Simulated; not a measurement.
Born–Oppenheimer molecular dynamics of BH8NSi (11 atoms, charge 0, multiplicity 1). It starts at the highest image of a converged band. Of that band: Neighbouring images differ by up to 1.7 eV, so the band resolves the path poorly. A vibrational analysis at the climbing image gives one clearly imaginary mode, 1366i cm⁻¹: a first-order saddle point.

Theory: RKS r2SCAN-D4/6-31G*.

```
ensemble                      : NVE (velocity Verlet)
time step                     : 0.5 fs
steps asked                   : 200
starting velocities drawn for : 300 K
seed                          : 11604
```

First frame:

```xyz
11
Properties=species:S:1:pos:R:3
B 0.201 0.342 0.491
N -0.140 -0.465 1.801
H -0.924 -1.103 1.781
H 0.623 -0.768 2.391
H 1.378 0.506 0.302
H -0.511 0.092 -0.447
Si -0.366 2.480 0.732
H -1.815 2.822 0.858
H 0.375 3.308 1.732
H 0.089 2.877 -0.628
H -0.368 0.882 1.633
```

(1) What does the run give?

(2) What happens to the structure?

(3) How do temperature and energy run in time?

## Answers

(1) The run went to its last step.

```json
{
  "steps done": "200",
  "time covered": "100 fs",
  "mean temperature over the second half": "1588 K",
  "spread of the potential energy over the second half": "6.5 meV per atom",
  "mean potential energy of the second half above the start": "-136.1 meV per atom"
}
```

The conserved energy stayed within 0.2 meV per atom of its start (net change 0.082 meV per atom), so the integration is sound. The kinetic energy rose, since the run started high on the potential surface and went downhill. It ends in pieces (BH4N + H4Si), so much of that is their flight and rotation, not heat. A run of 0.1 ps of so small a system gives no equilibrium averages. The orbitals stay closed-shell, which can raise the energy where a bond breaks towards radicals; this wasn't checked here.

(2) Between its relaxed ends the band would form B1–Si7, N2–H11 and break Si7–H11. These pairs go: B1–Si7 2.22 → 5.12 Å, N2–H11 1.38 → 6.93 Å, Si7–H11 1.83 → 1.49 Å. In the last frame they stand as before the step (other bonds may differ from the relaxed reactants and products). Also parted: B1–H11 1.39 → 5.98 Å. It ends as BH4N + H4Si. Pairs count as bonded within 1.25 times the sum of covalent radii (0.12 Å more for H–H). This is one draw of velocities; another would differ in detail.

(3) 
```
time (fs)  T (K)  potential energy less start (eV)  conserved less start (meV/atom)
        0    300                             0.000                             0.00
        5    177                             0.145                             0.09
       10    140                             0.188                             0.18
       15    350                            -0.058                             0.07
       20    500                            -0.231                             0.08
       25    677                            -0.437                             0.15
       30   1026                            -0.843                             0.12
       35   1254                            -1.109                             0.11
       40   1414                            -1.295                             0.11
       45   1640                            -1.558                             0.04
       50   1544                            -1.446                             0.11
       55   1460                            -1.348                             0.12
       60   1630                            -1.547                             0.03
       65   1692                            -1.618                             0.07
       70   1589                            -1.498                             0.12
       75   1580                            -1.488                             0.12
       80   1647                            -1.566                             0.10
       85   1543                            -1.445                             0.11
       90   1545                            -1.447                             0.09
       95   1609                            -1.521                             0.09
      100   1642                            -1.561                             0.08
```

The run took 3.9 min on 1 thread of AMD EPYC 9R45 96-Core Processor (Zen 5) (shared host), peak memory 0.15 GiB.
